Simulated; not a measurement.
Program: an electronic-structure code.

Input:

```yaml
crystal:
  periodic: [false, false, false]
  atoms:
    - { symbol: Si, position_ang: [-0.106284, 0.213282, 0.102632] }
    - { symbol: "N", position_ang: [0.073882, -0.091024, 1.835875] }
    - { symbol: H, position_ang: [-0.787579, -0.255011, 2.354606] }
    - { symbol: H, position_ang: [0.641814, 0.579723, 2.35132] }
    - { symbol: H, position_ang: [1.25795, 0.328084, -0.463132] }
    - { symbol: H, position_ang: [-0.854416, 1.471568, -0.186845] }
    - { symbol: H, position_ang: [-0.857187, -0.92969, -0.466609] }
    - { symbol: F, position_ang: [1.364595, -2.288723, 1.22952] }
    - { symbol: H, position_ang: [0.928228, -1.548409, 1.641933] }
basis:
  gaussian: { orbitals: def2-SVP }
hamiltonian:
  xc: cam_b3lyp
neb:
  order_check: false
  images: 0
  f_tol: 0.2
  max_iterations: 8
  final_atoms:
    - { symbol: Si, position_ang: [0.36713961, -0.15636352, -0.41254481] }
    - { symbol: "N", position_ang: [-0.14345818, -0.31805751, 2.38857957] }
    - { symbol: H, position_ang: [-0.9840785, -0.74470145, 2.7768063] }
    - { symbol: H, position_ang: [0.09830938, 0.4690951, 2.98987394] }
    - { symbol: H, position_ang: [0.76038568, -0.16815236, -1.85374116] }
    - { symbol: H, position_ang: [0.43815227, 1.24627756, 0.05387759] }
    - { symbol: H, position_ang: [-0.98178344, -0.75777082, -0.31734338] }
    - { symbol: F, position_ang: [1.49588293, -1.09081148, 0.30451086] }
    - { symbol: H, position_ang: [0.61045325, -0.99971552, 2.46928109] }
  initial_path:
    images:
      - { positions_ang: [[-0.106284, 0.213282, 0.102632], [0.073882, -0.091024, 1.835875], [-0.787579, -0.255011, 2.354606], [0.641814, 0.579723, 2.35132], [1.25795, 0.328084, -0.463132], [-0.854416, 1.471568, -0.186845], [-0.857187, -0.92969, -0.466609], [1.364595, -2.288723, 1.22952], [0.928228, -1.548409, 1.641933]] }
      - { positions_ang: [[-0.08734294, 0.17509204, 0.08398094], [0.06101177, -0.07957994, 1.90440955], [-0.80202285, -0.26937123, 2.4256103], [0.69128549, 0.5101351, 2.42246862], [1.27843417, 0.27199245, -0.46844676], [-0.82646389, 1.42115608, -0.23731307], [-0.82439775, -0.9762305, -0.47349418], [1.29047509, -2.12726037, 1.09499666], [0.88002392, -1.44613363, 1.64708793]] }
      - { positions_ang: [[-0.06840189, 0.13690208, 0.06532988], [0.04814153, -0.06813588, 1.97294411], [-0.81646669, -0.28373147, 2.49661461], [0.74075699, 0.44054721, 2.49361724], [1.29891833, 0.2159009, -0.47376152], [-0.79851179, 1.37074416, -0.28778114], [-0.7916085, -1.022771, -0.48037935], [1.21635518, -1.96579775, 0.96047332], [0.83181984, -1.34385825, 1.65224286]] }
      - { positions_ang: [[-0.04946083, 0.09871212, 0.04667882], [0.0352713, -0.05669183, 2.04147866], [-0.83091054, -0.2980917, 2.56761891], [0.79022848, 0.37095931, 2.56476586], [1.3194025, 0.15980935, -0.47907629], [-0.77055968, 1.32033224, -0.33824921], [-0.75881925, -1.0693115, -0.48726453], [1.14223526, -1.80433512, 0.82594998], [0.78361576, -1.24158288, 1.6573978]] }
      - { positions_ang: [[-0.03051977, 0.06052216, 0.02802775], [0.02240106, -0.04524777, 2.11001321], [-0.84535439, -0.31245194, 2.63862322], [0.83969998, 0.30137142, 2.63591448], [1.33988666, 0.1037178, -0.48439105], [-0.74260758, 1.26992032, -0.38871728], [-0.72603, -1.115852, -0.4941497], [1.06811535, -1.64287249, 0.69142663], [0.73541168, -1.13930751, 1.66255273]] }
      - { positions_ang: [[-0.01157872, 0.0223322, 0.00937669], [0.00953083, -0.03380371, 2.17854777], [-0.85979823, -0.32681217, 2.70962752], [0.88917147, 0.23178352, 2.7070631], [1.36037083, 0.04762625, -0.48970581], [-0.71465547, 1.2195084, -0.43918534], [-0.69324075, -1.1623925, -0.50103488], [0.99399544, -1.48140987, 0.55690329], [0.6872076, -1.03703213, 1.66770766]] }
      - { positions_ang: [[0.06416495, -0.01340695, -0.07500761], [-0.02106697, -0.09065447, 2.22055413], [-0.88465429, -0.41039003, 2.72306328], [0.73099905, 0.27924584, 2.76362526], [1.2403738, 0.00447053, -0.76251288], [-0.48409392, 1.22486223, -0.34057276], [-0.75094929, -1.08146816, -0.46429658], [1.09437294, -1.40329019, 0.50642481], [0.67185673, -1.02956881, 1.82802234]] }
      - { positions_ang: [[0.13990861, -0.04914609, -0.15939191], [-0.05166477, -0.14750523, 2.26256049], [-0.90951034, -0.49396788, 2.73649904], [0.57282663, 0.32670815, 2.82018743], [1.12037677, -0.03868519, -1.03531995], [-0.25353237, 1.23021607, -0.24196017], [-0.80865782, -1.00054383, -0.42755828], [1.19475044, -1.32517051, 0.45594632], [0.65650586, -1.02210549, 1.98833703]] }
      - { positions_ang: [[0.21565228, -0.08488523, -0.24377621], [-0.08226257, -0.20435599, 2.30456685], [-0.93436639, -0.57754574, 2.74993479], [0.41465422, 0.37417047, 2.8767496], [1.00037974, -0.08184091, -1.30812702], [-0.02297083, 1.2355699, -0.14334758], [-0.86636636, -0.91961949, -0.39081998], [1.29512793, -1.24705084, 0.40546783], [0.64115499, -1.01464216, 2.14865172]] }
      - { positions_ang: [[0.29139594, -0.12062438, -0.32816051], [-0.11286038, -0.26120675, 2.34657321], [-0.95922245, -0.66112359, 2.76337055], [0.2564818, 0.42163278, 2.93331177], [0.88038271, -0.12499664, -1.58093409], [0.20759072, 1.24092373, -0.04473499], [-0.9240749, -0.83869516, -0.35408168], [1.39550543, -1.16893116, 0.35498935], [0.62580412, -1.00717884, 2.3089664]] }
      - { positions_ang: [[0.36713961, -0.15636352, -0.41254481], [-0.14345818, -0.31805751, 2.38857957], [-0.9840785, -0.74470145, 2.7768063], [0.09830938, 0.4690951, 2.98987394], [0.76038568, -0.16815236, -1.85374116], [0.43815227, 1.24627756, 0.05387759], [-0.98178344, -0.75777082, -0.31734338], [1.49588293, -1.09081148, 0.30451086], [0.61045325, -0.99971552, 2.46928109]] }
```

Run as:

```bash
$ dft run input.yaml --threads 2 --pin off --max-ram 3072MiB --backend cpu --events-out ev --progress --plain --runs-dir out
```

**Question.** Does this input run?

**Answer.** The program refused the input.

```
Error: 2 input errors — fix all and re-run
  1. invalid value for `neb.images`: must be ≥ 1; got 0
  2. invalid value for `neb.initial_path`: its number of entries is 11 where neb.images is 0 — a listed band holds both endpoints and every movable image in path order, neb.images + 2 = 2 entries, and is never re-spaced: set neb.images to 9, or list 2 entries
```

Run time: the CAM-B3LYP/def2-SVP path search behind this (9 atoms in its input) lasted 0.02 s of wall time on 2 threads of Arm Neoverse V2. The host was shared, so the time is rough. The program was a development build.
